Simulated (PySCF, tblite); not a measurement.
# C₄H₈O: protonation, NMR shifts

Wanted: protonation, NMR shifts for C₄H₈O (`CCC(C)=O`).

Programs: tblite 0.8.0 and PySCF 2.14.0, with routines of our own; each step states its level. All values are computed. Atoms count from 0.

## (1) The starting structure

13 atoms, charge 0, multiplicity 1; geometry from: start built from the parent or by distance geometry.

## (2) Geometry optimisation with GFN2-xTB

Job settings and geometry (Å):

```
{"job": {"kind": "relax", "xc": "GFN2-xTB", "basis": "xTB"}, "charge": 0, "multiplicity": 1}
C     -1.806300    -0.166100     0.786400
C     -0.412600    -0.565400     0.430500
C      0.484500     0.592600     0.045300
C      1.893000     0.291400    -0.331800
O      0.044700     1.751800     0.005100
H     -2.426000    -1.034600     1.073700
H     -1.836500     0.561000     1.609700
H     -2.297900     0.322200    -0.062500
H     -0.407800    -1.300400    -0.373100
H      0.048800    -1.052900     1.331000
H      2.387600    -0.173000     0.545800
H      1.907600    -0.420900    -1.157700
H      2.412100     1.195400    -0.573600
```

The run is started by

```bash
OMP_NUM_THREADS=1 python redox_run.py task.json out
```

The driver reads the jobs from task.json and runs them one after another.

The log of the run:

```text
step      E/eV     max force
  0    -454.23782    2.957
  1    -454.28816    3.320
  2    -454.34659    0.543
  3    -454.35118    0.179
  4    -454.35367    0.193
  5    -454.35589    0.223
  6    -454.35669    0.111
  7    -454.35708    0.053
  8    -454.35738    0.074
  9    -454.35765    0.068
 10    -454.35791    0.050
 11    -454.35816    0.053
 12    -454.35837    0.055
 13    -454.35853    0.044
 14    -454.35863    0.025
 15    -454.35871    0.040
 16    -454.35877    0.042
 17    -454.35882    0.026
 18    -454.35885    0.015
 19    -454.35886    0.013
 20    -454.35888    0.017
 21    -454.35890    0.013
 22    -454.35891    0.012
 23    -454.35893    0.012
 24    -454.35895    0.013
 25    -454.35896    0.010
 26    -454.33543    0.753
 27    -454.35275    0.351
 28    -454.35863    0.226
 29    -454.35934    0.133
 30    -454.35969    0.073
 31    -454.35977    0.029
 32    -454.35984    0.028
 33    -454.35987    0.023
 34    -454.35989    0.012
 35    -454.35990    0.009
```

Relaxation path: (not every step is listed) (the energy doesn't fall at every step)

```tsv
step	energy from step 0 (eV)	largest force (eV/Å)
0	0.0000	2.9570
1	-0.0503	3.3202
2	-0.1088	0.5430
3	-0.1134	0.1791
4	-0.1159	0.1935
5	-0.1181	0.2230
6	-0.1189	0.1111
7	-0.1193	0.0526
8	-0.1196	0.0743
10	-0.1201	0.0498
12	-0.1205	0.0549
14	-0.1208	0.0247
16	-0.1209	0.0422
18	-0.1210	0.0147
20	-0.1211	0.0170
22	-0.1211	0.0116
24	-0.1211	0.0131
26	-0.0976	0.7527
28	-0.1208	0.2261
30	-0.1219	0.0733
31	-0.1220	0.0292
32	-0.1220	0.0276
33	-0.1221	0.0233
34	-0.1221	0.0124
35	-0.1221	0.0087
```

Close pairs (by a distance rule), those that changed most:

```tsv
bond	before (Å)	after (Å)	change (Å)
C2–O4	1.240	1.203	-0.037
C0–C1	1.493	1.523	+0.030
C1–H9	1.123	1.093	-0.030
C3–H10	1.109	1.087	-0.023
C2–C3	1.489	1.511	+0.022
C0–H5	1.105	1.087	-0.018
C3–H12	1.070	1.087	+0.016
C0–H6	1.099	1.087	-0.012
```

The end geometry stands in the next job.

## (3) Infrared spectrum with GFN2-xTB

Job settings and geometry (Å):

```
{"job": {"kind": "ir", "xc": "GFN2-xTB", "basis": "xTB"}, "charge": 0, "multiplicity": 1}
C     -1.833816    -0.167411     0.752828
C     -0.383675    -0.554910     0.497153
C      0.456764     0.626939     0.056724
C      1.870720     0.272355    -0.340394
O      0.036684     1.753938     0.017306
H     -2.408665    -1.029163     1.082238
H     -1.883846     0.604211     1.516609
H     -2.281567     0.229899    -0.154501
H     -0.319048    -1.331092    -0.269115
H      0.064882    -0.961347     1.407741
H      2.325289    -0.389377     0.392072
H      1.850430    -0.244945    -1.298028
H      2.465287     1.175861    -0.444283
```

The log of the run:

```text
mode    cm-1     km/mol
  1      30.8      0.21
  2      74.8      0.14
  3     177.6      0.10
  4     234.1      4.57
  5     395.1      2.83
  6     476.0      0.25
  7     581.2      8.54
  8     771.9      8.71
  9     812.3      8.30
 10     935.0     20.36
 11     973.5     11.61
 12    1039.3     12.43
 13    1083.3      9.31
 14    1111.0      0.97
 15    1155.4    125.45
 16    1228.9      0.62
 17    1318.1     32.79
 18    1369.9     30.64
 19    1410.5      5.28
 20    1441.3      4.23
 21    1454.9     14.93
 22    1464.0      8.78
 23    1488.4      2.85
 24    1499.4      4.26
 25    1780.7    312.54
 26    2956.2     19.53
 27    2974.5     19.89
 28    3022.4      9.87
 29    3041.5     32.11
 30    3042.1     16.57
 31    3048.0     28.96
 32    3054.5     18.34
 33    3058.5     16.40
ZPE 290.125  H(298)-E 310.321  G(298)-E 211.477 kJ/mol  S 331.53 J/(mol K)
```

Which atoms move in the most intense modes:

```tsv
cm⁻¹	km/mol	atoms
935	20.4	H11 25 %, H8 12 %, H9 11 %, C3 11 %
1155	125.5	C2 48 %, H12 16 %, C3 11 %
1318	32.8	C1 34 %, H8 27 %, H9 21 %
1370	30.6	H11 30 %, H10 28 %, H12 22 %, C3 20 %
1781	312.5	C2 62 %, O4 37 %
2974	19.9	H8 71 %, H9 23 %
3042	32.1	H5 86 %
3048	29.0	H7 62 %, H6 29 %
```

## (4) Geometry optimisation at PBE0-D3(BJ)/def2-SVP

Settings changed since step 3:

```diff
@@ -1,2 +1,2 @@
-{"job": {"kind": "ir", "xc": "GFN2-xTB", "basis": "xTB"}, "charge": 0, "multiplicity": 1}
+{"job": {"xc": "PBE0", "basis": "def2-SVP", "d3": "d3bj", "grid": 1, "kind": "geom"}, "charge": 0, "multiplicity": 1}
 C     -1.833816    -0.167411     0.752828
```

The log of the run:

```text
step   0  E = -232.03145819  max force = 0.014899
step   1  E = -232.03276710  max force = 0.003435
step   2  E = -232.03279491  max force = 0.000214
step   3  E = -232.03279527  max force = 0.000195
optimisation converged
```

It took 7.7 s on 1 thread of AMD EPYC 9R45, shared host.

Relaxation path:

```tsv
step	energy from step 0 (eV)	largest force component (eV/Å)
0	0.0000	0.7661
1	-0.0356	0.1766
2	-0.0364	0.0110
3	-0.0364	0.0100
```

Distances of close pairs at the start and the end, largest changes first:

```tsv
bond	before (Å)	after (Å)	change (Å)
C3–H10	1.087	1.101	+0.014
C3–H11	1.089	1.102	+0.014
C0–H7	1.087	1.100	+0.013
C0–H5	1.087	1.099	+0.012
C1–H9	1.093	1.106	+0.012
C0–H6	1.087	1.099	+0.012
C1–H8	1.093	1.105	+0.012
C3–H12	1.087	1.097	+0.011
```

The end geometry stands in the next job.

```tsv
at the end point	value
point group (found at 0.08 Å tolerance)	C1
rotational constants (GHz, main isotopes)	9.596, 3.620, 2.767
dipole moment (D)	2.72
```

## (5) Harmonic vibrations (C₄H₈O): PBE0-D3(BJ)/def2-SVP

Job settings and geometry (Å):

```
{"job": {"xc": "PBE0", "basis": "def2-SVP", "d3": "d3bj", "grid": 2, "kind": "hessian"}, "charge": 0, "multiplicity": 1}
C     -1.846548    -0.139527     0.748374
C     -0.409881    -0.546371     0.491885
C      0.478746     0.606420     0.070095
C      1.888944     0.254674    -0.339305
O      0.077808     1.745312     0.056319
H     -2.448296    -0.996667     1.083179
H     -1.898017     0.645347     1.516078
H     -2.306885     0.272378    -0.161397
H     -0.336723    -1.335842    -0.277288
H      0.048772    -0.992353     1.393687
H      2.362562    -0.419639     0.390411
H      1.868549    -0.278965    -1.303555
H      2.482041     1.170958    -0.450339
```

The log of the run:

```text
coarse grid: 10392 points
cycle   1  E = -231.8599810115  dE =  4.372e-01  |g| = 7.826e-01  |ddm| = 3.530e+00
cycle   2  E = -231.4808351930  dE =  3.791e-01  |g| = 1.583e+00  |ddm| = 3.862e+00
cycle   3  E = -231.9865377552  dE = -5.057e-01  |g| = 1.502e-01  |ddm| = 3.054e+00
cycle   4  E = -231.9917903699  dE = -5.253e-03  |g| = 5.011e-02  |ddm| = 1.852e-01
cycle   5  E = -231.9923875046  dE = -5.971e-04  |g| = 7.351e-03  |ddm| = 5.240e-02
cycle   6  E = -231.9923981256  dE = -1.062e-05  |g| = 2.889e-03  |ddm| = 8.310e-03
cycle   7  E = -231.9923999580  dE = -1.832e-06  |g| = 7.231e-04  |ddm| = 5.117e-03
final grid: 99016 points
cycle   8  E = -232.0327983900  dE = -8.062e-06  |g| = 1.129e-02  |ddm| = 2.767e-02
cycle   9  E = -232.0327327085  dE =  6.568e-05  |g| = 2.144e-02  |ddm| = 3.210e-02
cycle  10  E = -232.0328246456  dE = -9.194e-05  |g| = 1.942e-03  |ddm| = 2.326e-02
cycle  11  E = -232.0328255140  dE = -8.683e-07  |g| = 8.668e-05  |ddm| = 2.185e-03
cycle  12  E = -232.0328255154  dE = -1.423e-09  |g| = 4.779e-05  |ddm| = 2.455e-04
cycle  13  E = -232.0328255160  dE = -5.721e-10  |g| = 9.207e-06  |ddm| = 6.576e-05
cycle  14  E = -232.0328255160  dE = -2.274e-11  |g| = 1.651e-06  |ddm| = 1.243e-05
converged SCF energy = -232.0328255160

mode    cm-1
  1      53.1
  2     102.1
  3     203.3
  4     251.5
  5     406.2
  6     474.5
  7     602.9
  8     748.5
  9     785.5
 10     933.7
 11     946.6
 12    1016.3
 13    1114.5
 14    1118.3
 15    1191.8
 16    1266.2
 17    1350.7
 18    1385.8
 19    1399.8
 20    1424.3
 21    1435.2
 22    1447.9
 23    1461.8
 24    1471.2
 25    1868.7
 26    3047.3
 27    3060.8
 28    3071.6
 29    3091.6
 30    3150.0
 31    3167.4
 32    3173.0
 33    3197.4
ZPE 295.595  H(298)-E 315.335  G(298)-E 217.830 kJ/mol  S 327.03 J/(mol K)
```

Run time: 82 s. Hardware: 1 thread of AMD EPYC 9R45, shared host; peak memory 1.6 GiB.

Zero-point energy 295.60 kJ/mol (xTB gave 290.12).

## (6) Single point (C4H8O): wB97X-D3(BJ)/def2-TZVP

Geometry: PBE0-D3(BJ)/def2-SVP.

Settings changed since step 5:

```diff
@@ -1,2 +1,2 @@
-{"job": {"xc": "PBE0", "basis": "def2-SVP", "d3": "d3bj", "grid": 2, "kind": "hessian"}, "charge": 0, "multiplicity": 1}
+{"job": {"kind": "sp", "xc": "wB97X", "basis": "def2-TZVP", "d3": "d3bj", "grid": 2}, "charge": 0, "multiplicity": 1}
 C     -1.846548    -0.139527     0.748374
```

The log of the run:

```text
coarse grid: 10392 points
cycle   1  E = -232.5315513829  dE =  6.603e-01  |g| = 8.160e-01  |ddm| = 2.487e+00
cycle   2  E = -232.4141231706  dE =  1.174e-01  |g| = 1.214e+00  |ddm| = 2.312e+00
cycle   3  E = -232.6691898454  dE = -2.551e-01  |g| = 4.853e-02  |ddm| = 1.606e+00
cycle   4  E = -232.6698313893  dE = -6.415e-04  |g| = 2.580e-02  |ddm| = 9.871e-02
cycle   5  E = -232.6700100175  dE = -1.786e-04  |g| = 6.415e-03  |ddm| = 3.786e-02
cycle   6  E = -232.6700270183  dE = -1.700e-05  |g| = 1.897e-03  |ddm| = 2.028e-02
cycle   7  E = -232.6700289349  dE = -1.917e-06  |g| = 6.587e-04  |ddm| = 9.778e-03
final grid: 99016 points
cycle   8  E = -232.6599447235  dE = -4.163e-05  |g| = 4.905e-03  |ddm| = 3.472e-02
cycle   9  E = -232.6599428481  dE =  1.875e-06  |g| = 6.053e-03  |ddm| = 7.977e-03
cycle  10  E = -232.6599489759  dE = -6.128e-06  |g| = 4.978e-04  |ddm| = 4.666e-03
cycle  11  E = -232.6599490191  dE = -4.316e-08  |g| = 1.828e-04  |ddm| = 6.029e-04
cycle  12  E = -232.6599490278  dE = -8.669e-09  |g| = 1.949e-05  |ddm| = 2.257e-04
converged SCF energy = -232.6599490278
```

Run time: 4.7 s. Hardware: 1 thread of AMD EPYC 9R45, shared host; peak memory 0.68 GiB.

## (7) Geometry optimisation with GFN2-xTB

This step treats C4H9O+, `CCC(C)=[OH+]`.

Job settings and geometry (Å):

```
{"job": {"kind": "relax", "xc": "GFN2-xTB", "basis": "xTB"}, "charge": 1, "multiplicity": 1}
C     -1.830300    -0.145600     0.743100
C     -0.420600    -0.537700     0.468900
C      0.496200     0.598800     0.073300
C      1.886500     0.269300    -0.359900
O      0.074600     1.741500     0.067700
H     -2.459300    -0.998400     1.074400
H     -1.897600     0.651200     1.505100
H     -2.295400     0.281400    -0.156400
H     -0.327700    -1.342700    -0.278500
H      0.039400    -0.995000     1.399000
H      2.355600    -0.423600     0.383500
H      1.860100    -0.285700    -1.303700
H      2.470900     1.173300    -0.433700
H     -0.237900     2.081800     0.919900
```

The log of the run:

```text
step      E/eV     max force
  0    -455.30836    5.236
  1    -455.52798    2.945
  2    -455.63262    1.541
  3    -455.72265    1.657
  4    -455.82041    2.355
  5    -455.93499    2.817
  6    -456.02326    1.396
  7    -456.10579    0.471
  8    -456.12656    0.447
  9    -456.14159    0.320
 10    -456.15084    0.340
 11    -456.16678    0.272
 12    -456.17397    0.230
 13    -456.18243    0.216
 14    -456.18750    0.171
 15    -456.19093    0.126
 16    -456.19286    0.112
 17    -456.19444    0.113
 18    -456.19561    0.087
 19    -456.19644    0.085
 20    -456.19715    0.081
 21    -456.19809    0.081
 22    -456.19937    0.126
 23    -456.20067    0.104
 24    -456.20166    0.072
 25    -456.20243    0.078
 26    -456.20310    0.068
 27    -456.20371    0.071
 28    -456.20429    0.072
 29    -456.20491    0.078
 30    -456.20560    0.062
 31    -456.20631    0.084
 32    -456.20692    0.090
 33    -456.20746    0.082
 34    -456.20804    0.075
 35    -456.20870    0.074
 36    -456.20932    0.067
 37    -456.20978    0.059
 38    -456.21014    0.055
 39    -456.21052    0.048
 40    -456.21095    0.069
 41    -456.21133    0.060
 42    -456.21162    0.054
 43    -456.21189    0.059
 44    -456.21220    0.049
 45    -456.21256    0.045
 46    -456.21289    0.045
 47    -456.21314    0.051
 48    -456.21338    0.049
 49    -456.21367    0.049
 50    -456.21403    0.052
 51    -456.21438    0.043
 52    -456.21468    0.037
 53    -456.21494    0.044
 54    -456.21518    0.038
 55    -456.21538    0.034
 56    -456.21552    0.037
 57    -456.21563    0.028
 58    -456.21573    0.025
 59    -456.21585    0.024
 60    -456.21600    0.033
 61    -456.21618    0.050
 62    -456.21640    0.064
 63    -456.21667    0.046
 64    -456.21699    0.057
 65    -456.21736    0.057
 66    -456.21781    0.065
 67    -456.21842    0.082
 68    -456.21906    0.084
 69    -456.21969    0.086
 70    -456.22012    0.067
 71    -456.22065    0.068
 72    -456.22110    0.070
 73    -456.22140    0.042
 74    -456.22168    0.044
 75    -456.22196    0.043
 76    -456.22227    0.058
 77    -456.22253    0.056
 78    -456.22264    0.049
 79    -456.22272    0.020
 80    -456.22277    0.015
 81    -456.22286    0.019
 82    -456.22291    0.016
 83    -456.22297    0.015
 84    -456.22300    0.018
 85    -456.22304    0.021
 86    -456.22309    0.021
 87    -456.22316    0.022
 88    -456.22324    0.024
 89    -456.22325    0.040
 90    -456.22334    0.026
 91    -456.22338    0.024
 92    -456.22349    0.021
 93    -456.22356    0.020
 94    -456.22376    0.028
 95    -456.22398    0.038
 96    -456.22352    0.116
 97    -456.22425    0.047
 98    -456.22435    0.037
 99    -456.22450    0.097
100    -456.22489    0.028
101    -456.22507    0.019
102    -456.22531    0.015
103    -456.22533    0.013
104    -456.22536    0.008
```

Along the way: (not every step is listed)

```tsv
step	energy from step 0 (eV)	largest force (eV/Å)
0	0.0000	5.2359
1	-0.2196	2.9451
2	-0.3243	1.5408
3	-0.4143	1.6566
4	-0.5120	2.3553
5	-0.6266	2.8173
6	-0.7149	1.3961
7	-0.7974	0.4709
8	-0.8182	0.4475
17	-0.8861	0.1130
26	-0.8947	0.0684
35	-0.9003	0.0736
44	-0.9038	0.0490
53	-0.9066	0.0436
62	-0.9080	0.0635
71	-0.9123	0.0684
80	-0.9144	0.0149
89	-0.9149	0.0401
98	-0.9160	0.0371
99	-0.9161	0.0968
100	-0.9165	0.0281
101	-0.9167	0.0192
102	-0.9169	0.0145
103	-0.9170	0.0135
104	-0.9170	0.0078
```

Close pairs (by a distance rule), those that changed most:

```tsv
bond	before (Å)	after (Å)	change (Å)
C2–O4	1.218	1.269	+0.051
C1–C2	1.513	1.468	-0.045
C0–C1	1.489	1.525	+0.036
C1–H9	1.134	1.098	-0.036
C3–H10	1.119	1.086	-0.034
C2–C3	1.493	1.463	-0.030
C0–H5	1.110	1.086	-0.024
C0–H6	1.105	1.089	-0.015
```

The next job starts from the end point, and lists it.

## (8) Infrared spectrum with GFN2-xTB

Job settings and geometry (Å):

```
{"job": {"kind": "ir", "xc": "GFN2-xTB", "basis": "xTB"}, "charge": 1, "multiplicity": 1}
C     -1.794269    -0.068293     0.851393
C     -0.371934    -0.526280     0.545880
C      0.534881     0.528067     0.077174
C      1.910940     0.219337    -0.310474
O      0.161647     1.737757    -0.014376
H     -2.382628    -0.919941     1.180405
H     -1.818700     0.664338     1.657307
H     -2.286287     0.335679    -0.032445
H     -0.371740    -1.334306    -0.196498
H      0.082495    -0.983593     1.434885
H      2.212110    -0.785674    -0.031829
H      2.007911     0.327917    -1.396025
H      2.601105     0.960106     0.098705
H     -0.771149     1.913405     0.238467
```

The log of the run:

```text
mode    cm-1     km/mol
  1      31.9      3.17
  2     120.7     13.06
  3     245.7      0.52
  4     261.2      1.83
  5     397.1      3.39
  6     454.0      8.95
  7     533.2     14.90
  8     661.5     53.15
  9     781.7    150.76
 10     835.9     12.09
 11     914.5     11.72
 12    1006.5      3.34
 13    1027.5     20.05
 14    1044.2     27.01
 15    1061.8     63.96
 16    1100.4      8.84
 17    1169.2      0.42
 18    1227.6     82.25
 19    1316.2    437.74
 20    1333.2    115.58
 21    1368.6     27.84
 22    1373.0     39.27
 23    1421.4     19.36
 24    1435.7     51.90
 25    1475.2     27.29
 26    1500.2     19.23
 27    1507.2    316.56
 28    2908.0     11.87
 29    2947.0     21.06
 30    2953.9     30.53
 31    3007.9     30.27
 32    3026.8      3.24
 33    3033.7      8.46
 34    3077.7      2.51
 35    3079.3      0.43
 36    3220.8    196.95
ZPE 316.175  H(298)-E 336.309  G(298)-E 238.107 kJ/mol  S 329.37 J/(mol K)
```

Which atoms move in the most intense modes:

```tsv
cm⁻¹	km/mol	atoms
662	53.1	H13 49 %
782	150.8	H13 37 %, H9 11 %, H8 10 %
1062	64.0	H13 24 %, H8 14 %, C1 13 %, O4 13 %
1228	82.2	H8 21 %, C2 17 %, H9 16 %, H13 13 %
1316	437.7	H8 21 %, H9 21 %, H12 16 %, H11 12 %
1333	115.6	H12 30 %, H11 27 %, H8 11 %, H9 10 %
1507	316.6	C2 59 %, O4 24 %
3221	196.9	H13 94 %
```

## (9) Geometry optimisation at PBE0-D3(BJ)/def2-SVP

This step treats C4H9O+, `CCC(C)=[OH+]`.

Settings changed since step 8:

```diff
@@ -1,2 +1,2 @@
-{"job": {"kind": "ir", "xc": "GFN2-xTB", "basis": "xTB"}, "charge": 1, "multiplicity": 1}
+{"job": {"xc": "PBE0", "basis": "def2-SVP", "d3": "d3bj", "grid": 1, "kind": "geom"}, "charge": 1, "multiplicity": 1}
 C     -1.794269    -0.068293     0.851393
```

The log of the run:

```text
step   0  E = -232.36309862  max force = 0.019152
step   1  E = -232.36474992  max force = 0.004686
step   2  E = -232.36459618  max force = 0.002764
step   3  E = -232.36485483  max force = 0.001630
step   4  E = -232.36485473  max force = 0.001374
step   5  E = -232.36488775  max force = 0.000304
step   6  E = -232.36489687  max force = 0.000133
optimisation converged
```

It took 16 s on 1 thread of AMD EPYC 9R45, shared host.

The steps of the relaxation: (the energy doesn't fall at every step)

```tsv
step	energy from step 0 (eV)	largest force component (eV/Å)
0	0.0000	0.9848
1	-0.0449	0.2410
2	-0.0408	0.1421
3	-0.0478	0.0838
4	-0.0478	0.0707
5	-0.0487	0.0156
6	-0.0489	0.0068
```

Close pairs (by a distance rule), those that changed most:

```tsv
bond	before (Å)	after (Å)	change (Å)
C0–H6	1.089	1.103	+0.014
C3–H11	1.095	1.108	+0.013
C0–H7	1.089	1.102	+0.012
C0–H5	1.086	1.098	+0.012
C1–H9	1.098	1.110	+0.012
C3–H10	1.086	1.097	+0.011
C1–H8	1.097	1.107	+0.009
C0–C1	1.525	1.517	-0.009
```

The end geometry stands in the next job.

```tsv
at the end point	value
point group (found at 0.08 Å tolerance)	C1
rotational constants (GHz, main isotopes)	9.374, 3.582, 2.728
```

## (10) Harmonic vibrations (C4H9O+): PBE0-D3(BJ)/def2-SVP

Job settings and geometry (Å):

```
{"job": {"xc": "PBE0", "basis": "def2-SVP", "d3": "d3bj", "grid": 2, "kind": "hessian"}, "charge": 1, "multiplicity": 1}
C     -1.810946    -0.053872     0.815647
C     -0.406046    -0.528832     0.498179
C      0.564954     0.518742     0.141266
C      1.915954     0.225044    -0.342438
O      0.251613     1.746179     0.230710
H     -2.437688    -0.908095     1.104457
H     -1.835728     0.639879     1.673388
H     -2.297513     0.413790    -0.055200
H     -0.374740    -1.281286    -0.312488
H      0.060858    -1.064378     1.351181
H      2.242179    -0.785045    -0.066487
H      1.874016     0.277257    -1.448677
H      2.630394     0.994186    -0.015924
H     -0.673716     1.876489     0.525746
```

The log of the run:

```text
coarse grid: 11016 points
cycle   1  E = -232.2566102108  dE =  7.830e-01  |g| = 5.747e-01  |ddm| = 3.587e+00
cycle   2  E = -232.1718187669  dE =  8.479e-02  |g| = 8.928e-01  |ddm| = 1.198e+00
cycle   3  E = -232.3242779107  dE = -1.525e-01  |g| = 1.195e-01  |ddm| = 7.150e-01
cycle   4  E = -232.3271748079  dE = -2.897e-03  |g| = 3.730e-02  |ddm| = 1.389e-01
cycle   5  E = -232.3274822050  dE = -3.074e-04  |g| = 6.073e-03  |ddm| = 3.879e-02
cycle   6  E = -232.3274900984  dE = -7.893e-06  |g| = 1.776e-03  |ddm| = 7.935e-03
final grid: 104392 points
cycle   7  E = -232.3649333314  dE = -2.132e-05  |g| = 8.824e-03  |ddm| = 2.640e-02
cycle   8  E = -232.3649102468  dE =  2.308e-05  |g| = 1.398e-02  |ddm| = 1.790e-02
cycle   9  E = -232.3649496869  dE = -3.944e-05  |g| = 1.336e-03  |ddm| = 1.139e-02
cycle  10  E = -232.3649500729  dE = -3.860e-07  |g| = 9.978e-05  |ddm| = 1.094e-03
cycle  11  E = -232.3649500749  dE = -1.973e-09  |g| = 5.597e-05  |ddm| = 1.866e-04
cycle  12  E = -232.3649500757  dE = -8.043e-10  |g| = 1.088e-05  |ddm| = 6.536e-05
cycle  13  E = -232.3649500757  dE = -2.962e-11  |g| = 1.650e-06  |ddm| = 1.224e-05
converged SCF energy = -232.3649500757

mode    cm-1
  1      76.6
  2     122.6
  3     221.9
  4     246.5
  5     413.0
  6     456.6
  7     571.8
  8     674.6
  9     813.9
 10     825.6
 11     940.1
 12     997.5
 13    1024.3
 14    1084.4
 15    1104.4
 16    1139.4
 17    1251.7
 18    1301.4
 19    1346.9
 20    1353.8
 21    1390.5
 22    1400.2
 23    1435.6
 24    1469.5
 25    1477.2
 26    1524.3
 27    1642.9
 28    3030.5
 29    3042.1
 30    3052.6
 31    3081.9
 32    3146.4
 33    3146.6
 34    3182.3
 35    3217.9
 36    3646.9
ZPE 328.103  H(298)-E 347.901  G(298)-E 250.532 kJ/mol  S 326.58 J/(mol K)
```

It took 99 s on 1 thread of AMD EPYC 9R45, shared host; peak memory 1.7 GiB.

Zero-point energy 328.10 kJ/mol (xTB gave 316.18).

(Part 1 of 2 ends here.)
